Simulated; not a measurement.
Input (PBE-QIDH/def2-TZVPD):

Input:
```yaml
crystal:
  periodic: [false, false, false]
  atoms:
    - {symbol: N, position_ang: [-0.00536348, 0.01082114, 1.24195927]}
    - {symbol: C, position_ang: [0.00924693, 1.06740937, 0.41510040]}
    - {symbol: C, position_ang: [-0.01291185, -1.06001520, 0.43354086]}
    - {symbol: C, position_ang: [0.01130691, 0.67035162, -0.98668825]}
    - {symbol: C, position_ang: [-0.00283558, -0.68744301, -0.97491892]}
    - {symbol: H, position_ang: [0.01804177, 2.07833538, 0.79979338]}
    - {symbol: H, position_ang: [-0.02510476, -2.06408540, 0.83569978]}
    - {symbol: H, position_ang: [0.02192854, 1.33244179, -1.83739377]}
    - {symbol: H, position_ang: [-0.00615967, -1.36425639, -1.81401885]}
basis:
  gaussian:
    orbitals: def2-TZVPD
hamiltonian:
  xc: {name: PBE-QIDH}
magnetization: {spin_polarized: true, initial_magnetization: 1}
correlation: {electrons: outside_noble_gas}
```

Output:

```
Functional definition: PBE-QIDH
integrals: 0.50 GiB planned
1481 factors; integrals over basis functions are off by at most 8.1e-4 eV
mean field: 1.70 GiB planned
mean field evaluation 1: about -5683.2718 eV, gradient 2.8e1 eV
mean field evaluation 2: about -5683.3703 eV, gradient 2.8e1 eV
mean field evaluation 4: about -5687.0592 eV, gradient 3.2e0 eV
mean field evaluation 8: about -5687.1467 eV, gradient 7.2e-1 eV
mean field evaluation 16: about -5687.1695 eV, gradient 1.5e-3 eV
mean field evaluation 32: about -5687.1654 eV, gradient 2.5e-1 eV
mean field -5687.16952448 eV, -208.9996251227 hartree, gradient 5.5e-6 eV, S^2 0.813209; 2 other end points of the search recorded, 0 dependent functions left out
5 core orbitals not correlated
reference -5687.16953665 eV, -208.9996255701 hartree; 13, 12 occupied and 203, 204 virtual orbitals, 1481 factors
second order -24.28448263 eV of doubles, -0.00000000 eV of singles
Total energy: -5695.26436420 eV, -209.2971049954 hartree
```
